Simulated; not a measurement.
Input (PBE0/def2-QZVPP): A basis named .json is the Basis Set Exchange file of that set.

Input:
```yaml
crystal:
  periodic: [false, false, false]
  atoms:
    - {symbol: C, position_ang: [-0.12186025, -1.69074357, 0.02215318]}
    - {symbol: C, position_ang: [0.54218933, -0.56026688, 0.01153545]}
    - {symbol: C, position_ang: [-0.07823455, 0.72517373, -0.01044128]}
    - {symbol: H, position_ang: [0.10845327, -2.74335182, 0.03814959]}
    - {symbol: H, position_ang: [1.63433789, -0.55645278, 0.01934692]}
    - {symbol: N, position_ang: [-0.54219405, 1.77926070, -0.02814008]}
basis:
  gaussian:
    orbitals: def2-QZVPP.json
hamiltonian:
  xc: {name: PBE0}
magnetization: {spin_polarized: true, initial_magnetization: 1}
```

End of the output:

```
WARN dft: RAYON_NUM_THREADS=4 ignored (pool sized by the plan → 4); use --threads N
Functional definition: PBE0
integrals: 0.14 GiB planned
804 factors; their error is unknown
mean field: 1.94 GiB planned
mean field evaluation 1: about -4620.8764 eV, gradient 3.5e1 eV
mean field evaluation 2: about -4618.5836 eV, gradient 4.1e1 eV
mean field evaluation 4: about -4626.0819 eV, gradient 2.5e0 eV
mean field evaluation 8: about -4626.1167 eV, gradient 1.9e-1 eV
mean field evaluation 16: about -4626.1235 eV, gradient 1.5e-3 eV
mean field -4626.12346025 eV, -170.0069014652 hartree, gradient 2.2e-5 eV, S^2 0.769741; 0 other end points of the search recorded, 0 dependent functions left out
reference -4626.12349193 eV, -170.0069026292 hartree; 14, 13 occupied and 274, 275 virtual orbitals, 804 factors
Total energy: -4626.12349193 eV, -170.0069026292 hartree
```
